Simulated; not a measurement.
Two isomers of C3H7NO: A = `C=C(N)CO`, B = `COCC=N`.

Computed with an electronic-structure code on PBE0-D4/def2-TZVP structures; ΔE is electronic, products minus reactants. CCSD(T)/CBS is the MP2 limit (def2-TZVPP, def2-QZVPP) plus CCSD(T) − MP2 in def2-TZVPP, frozen cores. DFT in def2-TZVPP. B3LYP here is the variant with VWN-RPA as its local correlation; programs differ in this. Each species was taken in one conformer, which may not be the lowest.

Problem. Which is lower in electronic energy at CCSD(T)/CBS, and by how much? (Best estimate.)

Solution. The program gave: A, by 56.2 kJ/mol.

Problem. Give E(B) − E(A) in kJ/mol with B3LYP-D4, HF/def2-TZVPP, PBE-D4, ωB97M-V, MP2/def2-TZVPP, PBE0-D4, CCSD(T)/def2-TZVPP. (Best estimate.)

Solution. Computed: B3LYP-D4 55.3, HF/def2-TZVPP 42.0, PBE-D4 60.4, ωB97M-V 56.9, MP2/def2-TZVPP 59.3, PBE0-D4 62.9, CCSD(T)/def2-TZVPP 49.3. None reverses the order clearly.

Largest T1 diagnostic: 0.012.

In def2-TZVPP, CCSD(T) changes the Hartree–Fock value by +7.3 kJ/mol (the triples alone add +0.4 kJ/mol) and MP2 changes it by +17.4 kJ/mol.

Wall times of runs on species here (12 atoms): PBE-D4/def2-TZVPP single point (2 runs), 1.2 to 2.4 s each; CCSD(T)/def2-TZVPP single point (2 runs), 41 s to 2.8 min each. They ran on 4 threads of Arm Neoverse V1 or Intel Xeon 6975P-C. The hosts were shared, so the times are rough. The program was a development build.
